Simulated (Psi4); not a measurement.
**CH4N2O (urea): SCAN/cc-pVTZ (density fitting, sweep point 4)**

Aim: the vertical electron affinity of CH4N2O (urea) at SCAN/cc-pVTZ (density fitting, sweep point 4), from 2 runs. The job is set up through a Python script.

The results are computed with Psi4 1.11.

4 further runs of the same task are left out: 4 set aside as unsound or not needed.

### 1 The molecule

CH4N2O: 8 atoms, total charge 0, spin state singlet. SMILES: `NC(N)=O`. The shape is that of a PBE0-D4/def2-TZVP optimisation. This is one conformer, not always the lowest.

Bond lengths: N1–C2 1.376 Å, C2–N3 1.376 Å, C2–O4 1.211 Å, N1–H5 1.006 Å, N1–H6 1.006 Å, N3–H7 1.006 Å, N3–H8 1.006 Å. Angles: N1–C2–N3 114.1°, N1–C2–O4 122.9°, N3–C2–O4 122.9°, C2–N1–H5 113.4°, C2–N1–H6 118.4°, C2–N3–H7 113.4°, C2–N3–H8 118.4°, H5–N1–H6 115.2°, H7–N3–H8 115.2°.

### 2 A single-point energy at SCAN/cc-pVTZ (density fitting, sweep point 4)

File job.py:

```python
import psi4

psi4.set_memory(1600000000)
psi4.set_num_threads(1)
psi4.core.set_output_file('run.log', False)

molecule = psi4.geometry("""
0 1
N     -0.091180     1.153200    -0.236100
C     -0.242410    -0.206120    -0.390990
N      0.326430    -0.953280     0.615330
O     -0.825140    -0.701360    -1.330440
H     -0.670530     1.692970    -0.856600
H     -0.003880     1.521090     0.696140
H      0.387130    -1.933960     0.399490
H      1.119580    -0.572540     1.103170
units angstrom
symmetry c1
""")

psi4.set_options({
    'basis': 'cc-pVTZ',
    'puream': True,
    'scf_type': 'df',
    'dft_radial_points': 50,
    'dft_spherical_points': 194,
})

e_tot, wfn = psi4.energy("scan", return_wfn=True)
print(f'scan energy: {e_tot:.10f} Eh')
```

On the command line:

```
$ python job.py
```

run.log:

```text
[...]
  Running in c1 symmetry.
[...]
  Nuclear repulsion =  124.277189550444405
[...]
  Multiplicity = 1
[...]
  Nalpha       = 16
  Nbeta        = 16
[...]
    Number of basis functions: 176
[...]
   @DF-RKS iter   1:  -224.82831340785339   -5.42522e-04   6.25119e-03 DIIS/ADIIS
[...]
   @DF-RKS iter   9:  -225.27816249259413   -2.06042e-08   3.03811e-07 DIIS
[...]
    Orbital Energies [Eh]
    ---------------------
    Doubly Occupied:
       1A    -18.920577     2A    -14.166797     3A    -14.166788
       4A    -10.168139     5A     -1.006862     6A     -0.886980
       7A     -0.848961     8A     -0.577011     9A     -0.514973
      10A     -0.502723    11A     -0.434261    12A     -0.391503
      13A     -0.376026    14A     -0.251776    15A     -0.247813
      16A     -0.224010
[...]
  @DF-RKS Final Energy:  -225.27816249259413
   => Energetics <=
    Nuclear Repulsion Energy =            124.2771895504444046
    One-Electron Energy =                -552.6778654433981046
    Two-Electron Energy =                 232.4533595498531326
    DFT Exchange-Correlation Energy =     -29.3308461494935777
    Empirical Dispersion Energy =           0.0000000000000000
    VV10 Nonlocal Energy =                  0.0000000000000000
    Total Energy =                       -225.2781624925941344
[...]
 Multipole Moments:
 ------------------------------------------------------------------------------------
     Multipole            Electronic (a.u.)      Nuclear  (a.u.)        Total (a.u.)
 ------------------------------------------------------------------------------------
 L = 1.  Multiply by 2.5417464519 to convert [e a0] to [Debye]
 Dipole X            :         -0.8092870            1.5233502            0.7140632
 Dipole Y            :         -0.6881449            1.2950214            0.6068765
 Dipole Z            :         -1.3051005            2.4565811            1.1514807
 Magnitude           :                                                    1.4846188
[...]
```

The script printed:

```text
scan energy: -225.2781624926 Eh
```

Wall time 14 s (1 thread of Intel Xeon at 2.70GHz, shared host); peak memory 1.1 GiB.

### 3 The doublet anion, same level

File run.py:

```python
import psi4

psi4.set_memory('1600 MB')
psi4.set_num_threads(1)
psi4.core.set_output_file('output.dat', False)

mol = psi4.geometry("""
-1 2
N     -0.091180     1.153200    -0.236100
C     -0.242410    -0.206120    -0.390990
N      0.326430    -0.953280     0.615330
O     -0.825140    -0.701360    -1.330440
H     -0.670530     1.692970    -0.856600
H     -0.003880     1.521090     0.696140
H      0.387130    -1.933960     0.399490
H      1.119580    -0.572540     1.103170
symmetry c1
""")

options = {'reference': 'uks', 'puream': True, 'scf_type': 'df', 'dft_radial_points': 50, 'dft_spherical_points': 194, 'maxiter': 100}
psi4.set_options(options)

energy_value = psi4.energy('scan/cc-pVTZ')
print(f'total energy {energy_value:.8f} hartree = {energy_value * 27.211386:.5f} eV')
for k, v in sorted(psi4.core.scalar_variables().items()):
    print(f'{k:45s} {v:18.10f}')
```

On the command line:

```
$ python run.py
```

output.dat:

```text
[...]
  Running in c1 symmetry.
[...]
  Nuclear repulsion =  124.277189550444405
[...]
  Multiplicity = 2
[...]
  Nalpha       = 17
  Nbeta        = 16
[...]
    Number of basis functions: 176
[...]
   @DF-UKS iter   1:  -224.41795333986701    4.09818e-01   7.37381e-03 DIIS/ADIIS
[...]
   @DF-UKS iter  13:  -225.19806213999235   -2.91692e-08   1.79990e-07 DIIS
[...]
   @S^2 Observed:                7.520221719E-01
[...]
    Orbital Energies [Eh]
    ---------------------
    Alpha Occupied:
       1A    -18.739544     2A    -13.960014     3A    -13.960006
       4A     -9.977489     5A     -0.821034     6A     -0.687835
       7A     -0.646032     8A     -0.378466     9A     -0.311848
      10A     -0.299267    11A     -0.234360    12A     -0.202071
      13A     -0.197869    14A     -0.062942    15A     -0.051073
      16A     -0.041441    17A      0.152583
    Alpha Virtual:
      18A      0.186515    19A      0.214132    20A      0.227501
      21A      0.249513    22A      0.368796    23A      0.411914
      24A      0.472443    25A      0.482687    26A      0.486084
[...]
  @DF-UKS Final Energy:  -225.19806213999235
   => Energetics <=
    Nuclear Repulsion Energy =            124.2771895504444046
    One-Electron Energy =                -558.8307930204907734
    Two-Electron Energy =                 238.8616846627608368
    DFT Exchange-Correlation Energy =     -29.5061433327068237
    Empirical Dispersion Energy =           0.0000000000000000
    VV10 Nonlocal Energy =                  0.0000000000000000
    Total Energy =                       -225.1980621399923450
[...]
 Multipole Moments:
 ------------------------------------------------------------------------------------
     Multipole            Electronic (a.u.)      Nuclear  (a.u.)        Total (a.u.)
 ------------------------------------------------------------------------------------
 L = 1.  Multiply by 2.5417464519 to convert [e a0] to [Debye]
 Dipole X            :         -1.8524101            1.5233502           -0.3290599
 Dipole Y            :         -1.5748372            1.2950214           -0.2798157
 Dipole Z            :         -2.9873831            2.4565811           -0.5308020
 Magnitude           :                                                    0.6843450
[...]
```

On the terminal:

```text
total energy -225.19806214 hartree = -6127.95140 eV
CURRENT ENERGY                                   -225.1980621400
CURRENT REFERENCE ENERGY                         -225.1980621400
DD SOLVATION ENERGY                                 0.0000000000
DFT FUNCTIONAL TOTAL ENERGY                      -225.1980621400
DFT TOTAL ENERGY                                 -225.1980621400
DFT VV10 ENERGY                                     0.0000000000
DFT XC ENERGY                                     -29.5061433327
GRID ELECTRONS ALPHA                               17.0001042014
GRID ELECTRONS BETA                                16.0000893523
GRID ELECTRONS TOTAL                               33.0001935537
NUCLEAR REPULSION ENERGY                          124.2771895504
ONE-ELECTRON ENERGY                              -558.8307930205
PCM POLARIZATION ENERGY                             0.0000000000
PE ENERGY                                           0.0000000000
SCF ITERATION ENERGY                             -225.1980621400
SCF ITERATIONS                                     13.0000000000
SCF TOTAL ENERGY                                 -225.1980621400
TWO-ELECTRON ENERGY                               238.8616846628
XC GRID RADIAL POINTS                              50.0000000000
XC GRID SPHERICAL POINTS                          194.0000000000
XC GRID TOTAL POINTS                            75090.0000000000
```

Wall time 29 s (1 thread of Intel Xeon at 2.70GHz, shared host); peak memory 1.1 GiB.

### 4 What came out

Level: SCAN/cc-pVTZ (density fitting, sweep point 4).

| quantity | value |
| --- | --- |
| singlet CH4N2O: total energy | -225.27816 Eh |
| singlet CH4N2O: dipole moment | 3.77 D |
| singlet CH4N2O: HOMO energy | -6.10 eV |
| singlet CH4N2O: LUMO energy | 0.78 eV |
| singlet CH4N2O: HOMO–LUMO gap | 6.87 eV |
| doublet anion: total energy | -225.19806 Eh |
| doublet anion: HOMO energy (highest over α and β) | 4.15 eV |
| doublet anion: LUMO energy (lowest over α and β) | 5.08 eV |
| doublet anion: ⟨S²⟩ | 0.752 |
| vertical electron affinity (to the doublet anion) | -2.180 eV |

**Reading.** The anion lies 2.18 eV (50 kcal/mol) above the neutral: the electron isn't bound at this level, and such a value depends on the basis. Without diffuse functions anions come out too high. 
